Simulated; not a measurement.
in.yaml

```yaml
crystal:
  periodic: [false, false, false]
  atoms:
    - {symbol: Ge, position_ang: [0.000000, 0.000000, 1.665367]}
    - {symbol: C, position_ang: [0.000000, 0.000000, -0.256233]}
    - {symbol: O, position_ang: [0.000000, 0.000000, -1.409133]}
basis:
  gaussian: {orbitals: def2-SVPD}
magnetization: {spin_polarized: false}
correlation: {method: sc_nevpt2, electrons: outside_noble_gas}
scf: {lower_state_search: light}
```

```sh
$ dft run in.yaml --threads 1 --pin off --events-out ev --progress --plain --max-ram 2393MiB
```

Task: One thing in this input was set wrong on purpose, beside settings that are merely unusual. What is the gravest fault, and what does the program do?

Result: Method needs an active space. How the run ends: refused.
```
Error: this correlation method needs an active space: name one as the reference
```

The CCSD(T)/def2-SVPD run behind this (3 atoms in its input) lasted 0.03 s of wall time on one thread of Arm Neoverse V1. The host was shared, so the time is rough. The program was a development build.
